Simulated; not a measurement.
# C4H4O2, SMILES CC(=C=O)C=O: a geometry optimisation

Program: an electronic-structure code, Python API.

`c4h4o2_opt.py`
```python
import warnings

import dft as az
import numpy as np


def main() -> None:
    warnings.simplefilter("ignore", az.DeckWarning)

    geometry_ang = [
        ("C", (-0.546, -1.0957, 0.2994)),
        ("C", (0.2571, 0.1076, -0.0986)),
        ("C", (1.492, -0.0344, -0.5034)),
        ("O", (2.661, -0.1689, -0.8867)),
        ("C", (-0.3304, 1.4543, -0.0388)),
        ("O", (-1.5177, 1.6204, 0.3473)),
        ("H", (-0.8669, -0.9954, 1.3576)),
        ("H", (0.0419, -2.0342, 0.1971)),
        ("H", (-1.4459, -1.1725, -0.3464)),
        ("H", (0.2548, 2.3189, -0.3276)),
    ]
    mol = az.Crystal.molecule()
    for symbol, xyz in geometry_ang:
        mol = mol.atom(symbol, xyz)

    calculation = (
        mol.calculation()
        .basis(gaussian="cc-pVDZ")
        .functional("b3lyp")
    )
    symbols = [site.symbol for site in mol.cartesian_sites]
    start = np.array([site.position_ang for site in mol.cartesian_sites], dtype=float)
    def progress(event):
        if event["event"] == "relax_step":
            row = event["data"]
            print(f"step {row['step']:3d}  E = {row['lagrangian_ev']:.6f} eV  max force {row['allowed_force_max_ev_ang']:.4f} eV/A")


    data = calculation.relax(force_tolerance=0.02, max_steps=100).session().plan().execute(on_event=progress).report
    end = np.array(data["positions_ang"])

    print(f"E = {data['free_energy_ev']:.6f} eV = {data['free_energy_ev'] / 27.211386246:.7f} Ha")
    print("converged:", data["converged"], " doubts:", data["published_state_doubts"] or "none")

    print("bond        before    after (A)")
    for i, j in [(0, 1), (0, 6), (0, 7), (0, 8), (1, 2), (1, 4), (2, 3), (4, 5), (4, 9)]:
        d0, d1 = (np.linalg.norm(xyz[i] - xyz[j]) for xyz in (start, end))
        print(f"{symbols[i]}{i}-{symbols[j]}{j}".ljust(10), f"{d0:8.4f} {d1:8.4f}")

    charges = data["charge_distribution"]
    dipole = np.array(charges["dipole_moment_e_ang"]) * 4.803205
    print("dipole (D): {:.3f} {:.3f} {:.3f}, length {:.3f}".format(*dipole, np.linalg.norm(dipole)))
    print("atom  Mulliken   Lowdin")
    for symbol, m, l in zip(symbols, charges["mulliken_charges_e"], charges["lowdin_charges_e"]):
        print(f"{symbol:4s} {m:9.3f} {l:8.3f}")


if __name__ == "__main__":
    main()
```

Running `python c4h4o2_opt.py` prints:
```text
step   1  E = -8306.354930 eV  max force 6.7915 eV/A
step   2  E = -8306.687658 eV  max force 1.6333 eV/A
step   3  E = -8306.711476 eV  max force 0.3165 eV/A
step   4  E = -8306.712708 eV  max force 0.1097 eV/A
step   5  E = -8306.713123 eV  max force 0.2143 eV/A
step   6  E = -8306.713816 eV  max force 0.0425 eV/A
step   7  E = -8306.714151 eV  max force 0.0362 eV/A
step   8  E = -8306.714183 eV  max force 0.0200 eV/A
step   9  E = -8306.714211 eV  max force 0.0074 eV/A
E = -8306.714414 eV = -305.2661242 Ha
converged: True  doubts: none
bond        before    after (A)
C0-C1        1.5004   1.5147
C0-H6        1.1103   1.1011
C0-H7        1.1121   1.0987
C0-H8        1.1103   1.1011
C1-C2        1.3073   1.3332
C1-C4        1.4705   1.4701
C2-O3        1.2376   1.1638
C4-O5        1.2595   1.2162
C4-H9        1.0832   1.1173
dipole (D): 1.425 -1.483 -0.330, length 2.083
atom  Mulliken   Lowdin
C        0.068    0.068
C       -0.258   -0.260
C        0.145   -0.174
O       -0.053    0.337
C        0.207   -0.184
O       -0.210    0.166
H        0.055    0.023
H        0.020    0.016
H        0.055    0.023
H       -0.028   -0.014
```

Caveats:
- Total energies depend on the basis set; only differences at equal settings carry meaning.
- The end point is the stationary point reached from this start; no frequency run checks that it is a minimum, and the basis set is modest.
- The Löwdin charges here are taken after orthogonalising the functions within each atom; they differ from plain Löwdin charges, and their signs can be unphysical.
- b3lyp holds the VWN-RPA fit, as in Gaussian; the form of ORCA and Turbomole is b3lyp5.
- It ran for 51 s on 1 thread of Arm Neoverse V2, with other jobs on the host, peak memory 0.29 GiB.

(Lines on the test bed's own set-up are left out of the output.)
